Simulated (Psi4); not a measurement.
# C3HO (SMILES [C]#CC=O): U-wB97X-V/def2-SVPD

What is the vertical electron affinity of C3HO at U-wB97X-V/def2-SVPD? 

The calculation is run with Psi4 1.11.

1 further run of the same task is left out (it didn't finish).

## 1. The structure to begin with

The species is C3HO (5 atoms), meant as a doublet with charge 0. SMILES: `[C]#CC=O`. The coordinates come from a GFN2-xTB relaxation.

Bond lengths: C1–C2 1.204 Å, C2–C3 1.433 Å, C3–O4 1.192 Å, C3–H5 1.109 Å. Angles: C1–C2–C3 173.2°, C2–C3–O4 126.8°, C2–C3–H5 109.9°, O4–C3–H5 123.3°.

## 2. A single-point energy at U-wB97X-V/def2-SVPD

run.py

```python
import psi4

psi4.set_memory(1600000000)
psi4.set_num_threads(1)
psi4.set_output_file('run.log', False)

mol = psi4.geometry("""
0 2
C      0.611360    -1.277770     1.466310
C      0.305480    -0.490630     0.608040
C     -0.201080     0.357310    -0.429660
O     -1.240360     0.243230    -1.001700
H      0.524600     1.167860    -0.642990
symmetry c1
no_reorient
no_com
""")

psi4.set_options({
    'basis': 'def2-SVPD',
    'reference': 'uks',
    'puream': True,
    'e_convergence': 1e-09,
    'd_convergence': 1e-08,
    'scf_type': 'pk',
    'dft_radial_points': 99,
    'dft_spherical_points': 590,
    'maxiter': 200,
})

energy_value = psi4.energy('wb97x-v', molecule=mol)
print(f'total energy {energy_value:.8f} hartree = {energy_value * 27.211386:.5f} eV')
```

Launch:

```console
python run.py
```

run.log:

```text
h
    h
    h

    -----------------------------------------------------------------------

    Memory:     1.5 GiB
    Threads:    1
                ecpint, einsums, f̶o̶r̶t̶e̶, gauxc, gcp, g̶d̶m̶a̶, geometric, g̶p̶u̶_̶d̶f̶c̶c̶,
                i̶n̶t̶e̶g̶r̶a̶t̶o̶r̶x̶x̶, i̶p̶i̶, libefp, m̶d̶i̶, m̶p̶2̶d̶, m̶r̶c̶c̶, ooo,
                o̶p̶e̶n̶f̶e̶r̶m̶i̶o̶n̶p̶s̶i̶4̶, pcmsolver, p̶s̶i̶4̶f̶o̶c̶k̶c̶i̶, p̶s̶i̶x̶a̶s̶,
                p̶y̶e̶i̶n̶s̶u̶m̶s̶, r̶e̶s̶p̶, s̶i̶m̶i̶n̶t̶, s̶n̶s̶m̶p̶2̶,
                v̶2̶r̶d̶m̶_̶c̶a̶s̶s̶c̶f̶

   => Loading Basis Set <=

    Name: DEF2-SVPD
    Role: ORBITAL
    Keyword: BASIS

         ---------------------------------------------------------
                                   SCF
                              UKS Reference
                        1 Threads,   1525 MiB Core
         ---------------------------------------------------------

  ==> Geometry <==

    Molecular point group: c1
    Full point group: C1

    Geometry (in Angstrom), charge = 0, multiplicity = 2:

       Center              X                  Y                   Z               Mass
    ------------   -----------------  -----------------  -----------------  -----------------
         C            0.611360000000    -1.277770000000     1.466310000000    12.000000000000
         C            0.305480000000    -0.490630000000     0.608040000000    12.000000000000
         C           -0.201080000000     0.357310000000    -0.429660000000    12.000000000000
         O           -1.240360000000     0.243230000000    -1.001700000000    15.994914619570
         H            0.524600000000     1.167860000000    -0.642990000000     1.007825032230

  Running in c1 symmetry.

  Rotational constants: A =      1.35174  B =      0.17980  C =      0.15869 [cm^-1]
  Rotational constants: A =  40524.28470  B =   5390.30417  C =   4757.49066 [MHz]
  Nuclear repulsion =   83.323084733669958

  Charge       = 0
  Multiplicity = 2
  Electrons    = 27
  Nalpha       = 14
  Nbeta        = 13

  ==> Algorithm <==

  SCF Algorithm Type is PK.
  DIIS enabled.
  MOM disabled.
  Fractional occupation disabled.
  Guess Type is SAD.
  Energy threshold   = 1.00e-09
  Density threshold  = 1.00e-08
  Integral threshold = 1.00e-12

  ==> Primary Basis <==

  Basis Set: DEF2-SVPD
    Blend: DEF2-SVPD
    Number of shells: 37
    Number of basis functions: 91
    Number of Cartesian functions: 99
    Spherical Harmonics?: true
    Max angular momentum: 2

  ==> DFT Potential <==

   => LibXC <=

    Version 7.1.2

   => Composite Functional: WB97X-V <=

    wB97X-V Hyb-GGA Exchange-Correlation Functional

    Deriv               =              1
    GGA                 =           TRUE
    Meta                =          FALSE

    Exchange Hybrid     =           TRUE
    MP2 Hybrid          =          FALSE

   => Exchange-Correlation Functionals <=

    1.0000   wB97X-V range-separated functional

   => Exact (HF) Exchange <=

    0.8330            HF,LR [omega = 0.3000]
    0.1670               HF

   => LibXC Density Thresholds  <==

    XC_HYB_GGA_XC_WB97X_V:  1.00E-14

   => VV10 Non-Local Parameters <=

    VV10 B              =     6.0000E+00
    VV10 C              =     1.0000E-02

   => Molecular Quadrature <=

    Radial Scheme          =       TREUTLER
    Pruning Scheme         =           NONE
    Nuclear Scheme         =       TREUTLER

    Blocking Scheme        =         OCTREE
    BS radius alpha        =              1
    Pruning alpha          =              1
    Radial Points          =             99
    Spherical Points       =            590
    Total Points           =         281833
    Total Blocks           =           2093
    Max Points             =            256
    Max Functions          =             90
    Weights Tolerance      =       1.00E-15

  ==> Integral Setup <==

  Using in-core PK algorithm.
   Calculation information:
      Number of atoms:                   5
      Number of AO shells:              37
      Number of primitives:             63
      Number of atomic orbitals:        99
      Number of basis functions:        91

      Integral cutoff                 1.00e-12
      Number of threads:                 1

  Performing in-core PK
  Using 26290173 doubles for integral storage.
  We computed 242203 shell quartets total.
  Whereas there are 247456 unique shell quartets.

  Computing range-separated integrals for PK
  We computed 242203 wK shell quartets total.
  Whereas there are 247456 wK unique shell quartets.

  ==> DiskJK: Disk-Based J/K Matrices <==

    J tasked:                  Yes
    K tasked:                  Yes
    wK tasked:                 Yes
    Omega:               3.000E-01
    Memory [MiB]:              523
    Schwarz Cutoff:          1E-12

  Cached 50.0% of DFT collocation blocks in 0.341 [GiB].

  Minimum eigenvalue in the overlap matrix is 1.1978103500E-04.
  Reciprocal condition number of the overlap matrix is 1.5555674541E-05.
    Using symmetric orthogonalization.

  ==> Pre-Iterations <==

  SCF Guess: Superposition of Atomic Densities via on-the-fly atomic UHF (no occupation information).

   -------------------------
    Irrep   Nso     Nmo
   -------------------------
     A         91      91
   -------------------------
    Total      91      91
   -------------------------

  ==> Iterations <==

                        Total Energy        Delta E     RMS |[F,P]|

   @UKS iter SAD:  -188.87831255995980   -1.88878e+02   0.00000e+00
   @UKS iter   1:  -189.60311664538727   -7.24804e-01   5.62793e-03 DIIS/ADIIS
   @UKS iter   2:  -189.54572073974745    5.73959e-02   7.25109e-03 DIIS/ADIIS
   @UKS iter   3:  -189.71453335488329   -1.68813e-01   1.24125e-03 DIIS/ADIIS
   @UKS iter   4:  -189.72217225267411   -7.63890e-03   2.60870e-04 DIIS/ADIIS
   @UKS iter   5:  -189.72378900903240   -1.61676e-03   1.93149e-04 DIIS/ADIIS
   @UKS iter   6:  -189.72447176741906   -6.82758e-04   1.20853e-04 DIIS/ADIIS
   @UKS iter   7:  -189.72488307622402   -4.11309e-04   6.69121e-05 DIIS
   @UKS iter   8:  -189.72507240983705   -1.89334e-04   3.08040e-05 DIIS
   @UKS iter   9:  -189.72510436302736   -3.19532e-05   1.81111e-05 DIIS
   @UKS iter  10:  -189.72512032406527   -1.59610e-05   8.78479e-06 DIIS
   @UKS iter  11:  -189.72512464291103   -4.31885e-06   3.16528e-06 DIIS
   @UKS iter  12:  -189.72512508633616   -4.43425e-07   1.43120e-06 DIIS
   @UKS iter  13:  -189.72512517152089   -8.51847e-08   1.05677e-06 DIIS
   @UKS iter  14:  -189.72512524570786   -7.41870e-08   7.83159e-07 DIIS
   @UKS iter  15:  -189.72512530166998   -5.59621e-08   5.89847e-07 DIIS
   @UKS iter  16:  -189.72512534127443   -3.96045e-08   4.77650e-07 DIIS
   @UKS iter  17:  -189.72512537635322   -3.50788e-08   3.29737e-07 DIIS
   @UKS iter  18:  -189.72512539537323   -1.90200e-08   2.29974e-07 DIIS
   @UKS iter  19:  -189.72512540238748   -7.01425e-09   9.13639e-08 DIIS
   @UKS iter  20:  -189.72512540286735   -4.79872e-10   3.75248e-08 DIIS
   @UKS iter  21:  -189.72512540292988   -6.25278e-11   1.48077e-08 DIIS
   @UKS iter  22:  -189.72512540293653   -6.65068e-12   9.09309e-09 DIIS
  Energy and wave function converged.

  ==> Post-Iterations <==

   Electrons on quadrature grid:
      Nalpha   =   13.9999999625 ; deviation = -3.749e-08
      Nbeta    =   12.9999999566 ; deviation = -4.339e-08
      Ntotal   =   26.9999999191 ; deviation = -8.089e-08

   @Spin Contamination Metric:   2.931840317E-02
   @S^2 Expected:                7.500000000E-01
   @S^2 Observed:                7.793184032E-01
   @S   Expected:                5.000000000E-01
   @S   Observed:                5.000000000E-01

    Orbital Energies [Eh]
    ---------------------

    Alpha Occupied:

       1A    -19.260708     2A    -10.419804     3A    -10.381429
       4A    -10.332075     5A     -1.210220     6A     -0.940850
       7A     -0.817348     8A     -0.660934     9A     -0.594900
      10A     -0.553752    11A     -0.538098    12A     -0.442529
      13A     -0.440172    14A     -0.404112

    Alpha Virtual:

      15A     -0.009844    16A      0.080196    17A      0.086093
      18A      0.131676    19A      0.158528    20A      0.162749
      21A      0.170519    22A      0.171031    23A      0.203148
      24A      0.214665    25A      0.254989    26A      0.261838
      27A      0.301084    28A      0.309083    29A      0.317848
      30A      0.326084    31A      0.337221    32A      0.378242
      33A      0.390881    34A      0.393862    35A      0.406208
      36A      0.440403    37A      0.457461    38A      0.469220
      39A      0.501750    40A      0.521912    41A      0.540464
      42A      0.570775    43A      0.603123    44A      0.603407
      45A      0.619186    46A      0.655077    47A      0.668462
      48A      0.697164    49A      0.701731    50A      0.728887
      51A      0.754798    52A      0.776241    53A      0.802116
      54A      0.951637    55A      1.001238    56A      1.011893
      57A      1.038333    58A      1.041735    59A      1.061972
      60A      1.115721    61A      1.136944    62A      1.190786
      63A      1.283072    64A      1.303294    65A      1.513943
      66A      1.549578    67A      1.600516    68A      1.682631
      69A      1.718351    70A      1.742430    71A      1.752461
      72A      1.776738    73A      1.909066    74A      1.976335
      75A      1.980024    76A      2.043179    77A      2.056934
      78A      2.097761    79A      2.216469    80A      2.232814
      81A      2.422909    82A      2.633218    83A      2.755162
      84A      2.814148    85A      2.950434    86A      2.982701
      87A      3.110997    88A      3.287758    89A      3.338898
      90A      3.729017    91A      3.844323

    Beta Occupied:

       1A    -19.261453     2A    -10.419247     3A    -10.363415
       4A    -10.331740     5A     -1.211715     6A     -0.926791
       7A     -0.802940     8A     -0.657452     9A     -0.595810
      10A     -0.557127    11A     -0.426194    12A     -0.425999
      13A     -0.405706

    Beta Virtual:

      14A     -0.131015    15A      0.001860    16A      0.084855
      17A      0.102922    18A      0.138962    19A      0.159755
      20A      0.162533    21A      0.183059    22A      0.185958
      23A      0.203528    24A      0.216443    25A      0.258818
      26A      0.262065    27A      0.309502    28A      0.312488
      29A      0.322944    30A      0.329760    31A      0.339453
      32A      0.380883    33A      0.393217    34A      0.398018
      35A      0.411260    36A      0.442598    37A      0.459347
      38A      0.470250    39A      0.504984    40A      0.527720
      41A      0.540983    42A      0.571331    43A      0.602823
      44A      0.609874    45A      0.620789    46A      0.664483
      47A      0.670339    48A      0.701982    49A      0.703084
      50A      0.731642    51A      0.779310    52A      0.794415
      53A      0.804803    54A      0.963574    55A      1.006483
      56A      1.013806    57A      1.045488    58A      1.049663
      59A      1.067363    60A      1.116712    61A      1.145457
      62A      1.192637    63A      1.300936    64A      1.304930
      65A      1.524740    66A      1.548775    67A      1.601508
      68A      1.689189    69A      1.730987    70A      1.759226
      71A      1.767424    72A      1.796353    73A      1.910261
      74A      1.980731    75A      2.003271    76A      2.046721
      77A      2.073090    78A      2.111369    79A      2.221474
      80A      2.242075    81A      2.449214    82A      2.671988
      83A      2.778382    84A      2.814107    85A      2.955687
      86A      2.983138    87A      3.117261    88A      3.286955
      89A      3.352954    90A      3.735837    91A      3.844346

    Final Occupation by Irrep:
              A
    DOCC [    13 ]
    SOCC [     1 ]
    NA   [    14 ]
    NB   [    13 ]

  @UKS Final Energy:  -189.72512540293653

   => Energetics <=

    Nuclear Repulsion Energy =             83.3230847336699583
    One-Electron Energy =                -420.9685281982785909
    Two-Electron Energy =                 165.3601814684324154
    DFT Exchange-Correlation Energy =     -17.5498506128400678
    Empirical Dispersion Energy =           0.0000000000000000
    VV10 Nonlocal Energy =                  0.1099872060797888
    Total Energy =                       -189.7251254029365271

  UHF NO Occupations:
  HONO-2 :   12  A 1.9942398
  HONO-1 :   13  A 1.9915275
  HONO-0 :   14  A 1.0000000
  LUNO+0 :   15  A 0.0084725
  LUNO+1 :   16  A 0.0057602
  LUNO+2 :   17  A 0.0002292
  LUNO+3 :   18  A 0.0001427

Computation Completed

Properties will be evaluated at   0.000000,   0.000000,   0.000000 [a0]

Properties computed using the SCF density matrix

 Multipole Moments:

 ------------------------------------------------------------------------------------
     Multipole            Electronic (a.u.)      Nuclear  (a.u.)        Total (a.u.)
 ------------------------------------------------------------------------------------

 L = 1.  Multiply by 2.5417464519 to convert [e a0] to [Debye]
 Dipole X            :         10.4631113           -9.6446330            0.8184783
 Dipole Y            :         10.2414197          -10.1154016            0.1260181
 Dipole Z            :         -1.8691188            2.2894977            0.4203789
 Magnitude           :                                                    0.9287118

 ------------------------------------------------------------------------------------

	total time  =        139 seconds =       2.32 minutes
```

Standard output:

```text
total energy -189.72512540 hartree = -5162.68362 eV
```

It took 2.3 min on 1 thread of Intel Xeon Platinum 8488C (Sapphire Rapids), shared host; peak memory 0.77 GiB.

[end of part 1 of 2]
